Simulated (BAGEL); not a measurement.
**HF/STO-3G (density fitting with cc-pvqz-jkfit) run of C6H12 (2,3-dimethyl-2-butene)**

Aim: the vertical singlet–triplet gap of C6H12 (2,3-dimethyl-2-butene) at HF/STO-3G (density fitting with cc-pvqz-jkfit), from 2 runs. 

Program for the calculation: BAGEL 1.2.2.

### Step 1. The system as given

The species is C6H12 (18 atoms), meant as a singlet with charge 0. As SMILES, `CC(C)=C(C)C`. The coordinates come from a PBE0-D4/def2-TZVP relaxation.

Some bond lengths: C1–C2 1.502 Å, C2–C3 1.502 Å, C2–C4 1.339 Å, C4–C5 1.502 Å, C4–C6 1.502 Å, C1–H7 1.091 Å, C1–H8 1.095 Å, C1–H9 1.096 Å, C3–H10 1.095 Å, C3–H11 1.096 Å, C3–H12 1.091 Å, C5–H13 1.096 Å, C5–H14 1.095 Å, C5–H15 1.091 Å, C6–H16 1.091 Å, C6–H17 1.096 Å. Some angles: C1–C2–C3 118.2°, C1–C2–C4 120.9°, C3–C2–C4 120.9°, C2–C4–C5 120.9°, C2–C4–C6 120.9°, C5–C4–C6 118.2°, C2–C1–H7 111.6°, C2–C1–H8 111.8°, C2–C1–H9 111.7°, C2–C3–H10 111.8°.

### Step 2. A single-point energy at HF/STO-3G (density fitting with cc-pvqz-jkfit)

Input file calc.json:

```json
{ "bagel": [

{
  "title": "molecule",
  "basis": "sto-3g",
  "df_basis": "cc-pvqz-jkfit",
  "angstrom": true,
  "geometry": [
    { "atom": "C", "xyz": [       0.487660,      -1.567870,       1.020280 ] },
    { "atom": "C", "xyz": [       0.480240,      -0.466260,      -0.001000 ] },
    { "atom": "C", "xyz": [       1.583410,      -0.434410,      -1.020120 ] },
    { "atom": "C", "xyz": [      -0.482540,       0.463850,      -0.001450 ] },
    { "atom": "C", "xyz": [      -0.488370,       1.566930,      -1.021150 ] },
    { "atom": "C", "xyz": [      -1.583320,       0.434710,       1.020320 ] },
    { "atom": "H", "xyz": [       1.326050,      -2.249130,       0.870940 ] },
    { "atom": "H", "xyz": [      -0.431750,      -2.162240,       0.983540 ] },
    { "atom": "H", "xyz": [       0.559590,      -1.174900,       2.040520 ] },
    { "atom": "H", "xyz": [       2.145450,       0.505040,      -0.981280 ] },
    { "atom": "H", "xyz": [       1.195130,      -0.518830,      -2.041200 ] },
    { "atom": "H", "xyz": [       2.293050,      -1.248830,      -0.870300 ] },
    { "atom": "H", "xyz": [       0.416250,       2.181970,      -0.959170 ] },
    { "atom": "H", "xyz": [      -0.524470,       1.174800,      -2.043370 ] },
    { "atom": "H", "xyz": [      -1.345130,       2.229250,      -0.892270 ] },
    { "atom": "H", "xyz": [      -2.296830,       1.244900,       0.866020 ] },
    { "atom": "H", "xyz": [      -1.193210,       0.528510,       2.039920 ] },
    { "atom": "H", "xyz": [      -2.141230,      -0.507460,       0.989760 ] }
  ]
},

{
  "title": "hf"
},

{
  "title": "print",
  "file": "orbitals.molden",
  "orbitals": true
}

]}
```

Run with:

```sh
BAGEL_NUM_THREADS=1 BAGEL calc.json > calc.out
```

Log:

```text
* using 1 threads per process

  ===============================================================
  ===============================================================

  *** Geometry ***

  { "atom" : "C", "xyz" : [      0.921544,     -2.962845,      1.928050 ] },
  { "atom" : "C", "xyz" : [      0.907522,     -0.881104,     -0.001890 ] },
  { "atom" : "C", "xyz" : [      2.992211,     -0.820916,     -1.927747 ] },
  { "atom" : "C", "xyz" : [     -0.911868,      0.876549,     -0.002740 ] },
  { "atom" : "C", "xyz" : [     -0.922886,      2.961069,     -1.929694 ] },
  { "atom" : "C", "xyz" : [     -2.992041,      0.821483,      1.928125 ] },
  { "atom" : "H", "xyz" : [      2.505871,     -4.250240,      1.645838 ] },
  { "atom" : "H", "xyz" : [     -0.815889,     -4.086041,      1.858621 ] },
  { "atom" : "H", "xyz" : [      1.057472,     -2.220239,      3.856024 ] },
  { "atom" : "H", "xyz" : [      4.054313,      0.954387,     -1.854350 ] },
  { "atom" : "H", "xyz" : [      2.258468,     -0.980447,     -3.857309 ] },
  { "atom" : "H", "xyz" : [      4.333236,     -2.359947,     -1.644629 ] },
  { "atom" : "H", "xyz" : [      0.786598,      4.123326,     -1.812569 ] },
  { "atom" : "H", "xyz" : [     -0.991105,      2.220050,     -3.861410 ] },
  { "atom" : "H", "xyz" : [     -2.541927,      4.212672,     -1.686146 ] },
  { "atom" : "H", "xyz" : [     -4.340380,      2.352520,      1.636541 ] },
  { "atom" : "H", "xyz" : [     -2.254840,      0.998739,      3.854890 ] },
  { "atom" : "H", "xyz" : [     -4.046338,     -0.958960,      1.870375 ] },

  Number of auxiliary basis functions:     1248

  Since a DF basis is specified, we compute 2- and 3-index integrals:
    o Being stored without compression. Storage requirement is 0.018 GB

  Number of basis functions:       42
  Number of electrons      :       48

    * METHOD: MOLECULE                             2.32

  *** RHF ***

  === Nuclear Repulsion ===
   243.4547463311

      * DIIS with orbital gradients will be used.

  === RHF iteration (sto-3g) ===
      0       -231.36396049          0.00647930           0.15
      1       -231.39993796          0.00165430           0.15
      2       -231.40228497          0.00025141           0.15
      3       -231.40232612          0.00001423           0.15
      4       -231.40232627          0.00000290           0.15
      5       -231.40232628          0.00000035           0.15
      6       -231.40232628          0.00000007           0.15
      7       -231.40232628          0.00000001           0.15
      8       -231.40232628          0.00000000           0.15
    * SCF iteration converged.

    * Permanent dipole moment:
           (   -0.000853,    -0.000844,    -0.000935) a.u.

    * METHOD: HF                                   1.67

    * METHOD: PRINT                                0.01

  ===============================================================
```

Run time: 4.2 s. Hardware: 1 thread of Arm Neoverse V1, shared host; peak memory 0.15 GiB.

### Step 3. The triplet, same level

calc.json, as its differences from that of step 2:

```diff
@@ -30,3 +30,4 @@
 {
-  "title": "hf"
+  "title": "uhf",
+  "nopen": 2
 },
```

Run with:

```sh
BAGEL_NUM_THREADS=1 BAGEL calc.json > calc.out
```

Log:

```text
* using 1 threads per process

  ===============================================================
  ===============================================================

  *** Geometry ***

  { "atom" : "C", "xyz" : [      0.921544,     -2.962845,      1.928050 ] },
  { "atom" : "C", "xyz" : [      0.907522,     -0.881104,     -0.001890 ] },
  { "atom" : "C", "xyz" : [      2.992211,     -0.820916,     -1.927747 ] },
  { "atom" : "C", "xyz" : [     -0.911868,      0.876549,     -0.002740 ] },
  { "atom" : "C", "xyz" : [     -0.922886,      2.961069,     -1.929694 ] },
  { "atom" : "C", "xyz" : [     -2.992041,      0.821483,      1.928125 ] },
  { "atom" : "H", "xyz" : [      2.505871,     -4.250240,      1.645838 ] },
  { "atom" : "H", "xyz" : [     -0.815889,     -4.086041,      1.858621 ] },
  { "atom" : "H", "xyz" : [      1.057472,     -2.220239,      3.856024 ] },
  { "atom" : "H", "xyz" : [      4.054313,      0.954387,     -1.854350 ] },
  { "atom" : "H", "xyz" : [      2.258468,     -0.980447,     -3.857309 ] },
  { "atom" : "H", "xyz" : [      4.333236,     -2.359947,     -1.644629 ] },
  { "atom" : "H", "xyz" : [      0.786598,      4.123326,     -1.812569 ] },
  { "atom" : "H", "xyz" : [     -0.991105,      2.220050,     -3.861410 ] },
  { "atom" : "H", "xyz" : [     -2.541927,      4.212672,     -1.686146 ] },
  { "atom" : "H", "xyz" : [     -4.340380,      2.352520,      1.636541 ] },
  { "atom" : "H", "xyz" : [     -2.254840,      0.998739,      3.854890 ] },
  { "atom" : "H", "xyz" : [     -4.046338,     -0.958960,      1.870375 ] },

  Number of auxiliary basis functions:     1248

  Since a DF basis is specified, we compute 2- and 3-index integrals:
    o Being stored without compression. Storage requirement is 0.018 GB

  Number of basis functions:       42
  Number of electrons      :       48

    * METHOD: MOLECULE                             2.42

  *** Open-shell HF ***

  === Nuclear Repulsion ===
   243.4547463311

      * DIIS with orbital gradients will be used.

  === UHF iteration (sto-3g) ===
      0       -231.21057445          0.01504900           0.33
      1       -231.27513377          0.00449166           0.29
      2       -231.28251389          0.00149708           0.29
      3       -231.28392034          0.00023328           0.30
      4       -231.28406306          0.00006076           0.32
      5       -231.28412372          0.00000555           0.29
      6       -231.28413849          0.00000302           0.29
      7       -231.28414250          0.00000156           0.29
      8       -231.28414323          0.00000072           0.30
      9       -231.28414327          0.00000028           0.30
     10       -231.28414327          0.00000005           0.31
     11       -231.28414327          0.00000000           0.31
    * SCF iteration converged.

    * S^2 (UHF) is 2.0247

    * Permanent dipole moment:
           (   -0.000574,    -0.000563,    -0.000638) a.u.

    * METHOD: UHF                                  3.95

    * METHOD: PRINT                                0.01

  ===============================================================
```

It took 6.6 s on 1 thread of Arm Neoverse V1, shared host; peak memory 0.15 GiB.

### Step 4. Summary of results

At HF/STO-3G (density fitting with cc-pvqz-jkfit):

```
                                        quantity          value
                           singlet: total energy  -231.40233 Eh
                          singlet: dipole moment         0.00 D
                            singlet: HOMO energy       -7.10 eV
                            singlet: LUMO energy        8.56 eV
                          singlet: HOMO–LUMO gap       15.66 eV
                           triplet: total energy  -231.28414 Eh
                          triplet: dipole moment         0.00 D
                                   triplet: ⟨S²⟩          2.025
vertical energy of the triplet above the singlet       3.216 eV
```

At this shape the triplet lies 3.22 eV (310 kJ/mol) above the singlet. In a minimal basis such a difference can be off by several eV, whatever the method.
